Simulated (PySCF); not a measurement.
Isomers of C10H8, mass 128.063 u with the commonest isotopes. Method used: PBE0/pcSseg-1 in PySCF (dipole) on a GFN2-xTB geometry, gas phase. One conformer each, none proved a minimum here; rigid rotors.

Task: Order these by dipole moment, largest first.
A. `C#Cc1ccc2c(c1C)C2`
B. naphthalene, `c1ccc2ccccc2c1`
C. azulene (`c1c2cccccc-2cc1`)
D. `C#CC#CC1=CCC=CC1`
E. `[CH:1]#[C:2][C:3]1=[CH:4][C@@H:5]2[CH:6]=[CH:7][C@@H:8]3[C@H:9]1[C@H:10]23` with C3–C4–C5–C6 91°, C4–C5–C6–C7 -92°, C6–C7–C8–C9 57°, C7–C8–C9–C10 -93°

Result: D (1.42 D), C (1.11 D), E (0.94 D), A (0.67 D), B (0.00 D).

Task: Order these by rotational constant C, smallest first.
A. naphthalene (`c1ccc2ccccc2c1`)
B. `C#Cc1ccc2c(c1C)C2`
C. `C1=CCC(C#CC#C)=CC1`
D. `[CH:1]#[C:2][c:3]1[cH:4][cH:5][cH:6][c:7]([CH:8]=[CH2:9])[cH:10]1` with C6–C7–C8–C9 -169°
E. `[CH:1]#[C:2][C:3]1=[CH:4][C@@H:5]2[CH:6]=[CH:7][C@@H:8]3[C@H:9]1[C@H:10]23` with C3–C4–C5–C6 91°, C4–C5–C6–C7 -92°, C6–C7–C8–C9 57°, C7–C8–C9–C10 -93°

Result: C (510.6 MHz), D (696.5 MHz), B (812.9 MHz), A (896.1 MHz), E (1082 MHz).

Task: Order these by rotational constant A, largest first.
A. `[CH:1]#[C:2][c:3]1[cH:4][cH:5][cH:6][c:7]([CH:8]=[CH2:9])[cH:10]1` with C6–C7–C8–C9 -169°
B. azulene (`c1ccc2cccc-2cc1`)
C. `C#CC1=C(C)C2=C(C=C1)C2`
D. naphthalene, `c1ccc2ccccc2c1`
E. `C#CC#CC1=CCC=CC1`
F. `[CH:1]#[C:2][C:3]1=[CH:4][C@@H:5]2[CH:6]=[CH:7][C@@H:8]3[C@H:9]1[C@H:10]23` with C3–C4–C5–C6 91°, C4–C5–C6–C7 -92°, C6–C7–C8–C9 57°, C7–C8–C9–C10 -93°

Result: E (4999 MHz), D (3168 MHz), F (3002 MHz), B (2887 MHz), C (2644 MHz), A (2283 MHz).

```json
{"SMILES": "C#Cc1ccc2c(c1C)C2", "point group": "Cs", "Ia (u·Å²)": "191.17", "Ib (u·Å²)": "436.99", "Ic (u·Å²)": "621.71", "κ": "-0.62", "μa (D)": "0.49", "μb (D)": "0.46", "μc (D)": "0.00"}
{"SMILES": "c1ccc2ccccc2c1", "point group": "D2h", "Ia (u·Å²)": "159.55", "Ib (u·Å²)": "404.42", "Ic (u·Å²)": "563.97", "κ": "-0.69", "μa (D)": "0.00", "μb (D)": "0.00", "μc (D)": "0.00"}
{"SMILES": "C#CC1=C[C@@H]2C=C[C@@H]3[C@H]1[C@H]23", "point group": "C1", "Ia (u·Å²)": "168.36", "Ib (u·Å²)": "437.99", "Ic (u·Å²)": "467.17", "κ": "-0.92", "μa (D)": "0.92", "μb (D)": "0.13", "μc (D)": "0.18"}
{"SMILES": "c1ccc2cccc-2cc1", "point group": "C2v", "Ia (u·Å²)": "175.05", "Ib (u·Å²)": "397.52", "Ic (u·Å²)": "572.57", "κ": "-0.61", "μa (D)": "1.11", "μb (D)": "0.00", "μc (D)": "0.00"}
{"SMILES": "C#Cc1cccc(C=C)c1", "point group": "–", "Ia (u·Å²)": "221.39", "Ib (u·Å²)": "504.93", "Ic (u·Å²)": "725.57", "κ": "-0.62", "μa (D)": "0.54", "μb (D)": "0.34", "μc (D)": "0.02"}
{"SMILES": "C#CC#CC1=CCC=CC1", "point group": "Cs", "Ia (u·Å²)": "101.09", "Ib (u·Å²)": "894.82", "Ic (u·Å²)": "989.71", "κ": "-0.98", "μa (D)": "1.40", "μb (D)": "0.18", "μc (D)": "0.00"}
```

Timing: 6 timed runs behind this (PBE0/pcSseg-1 NMR shielding; inputs of 18 atoms) took 18 s to 2.1 min of wall time each (median 46 s), on one thread of various AMD EPYC, Arm Neoverse and Intel Xeon processors (where recorded). Some hosts were shared with other jobs.
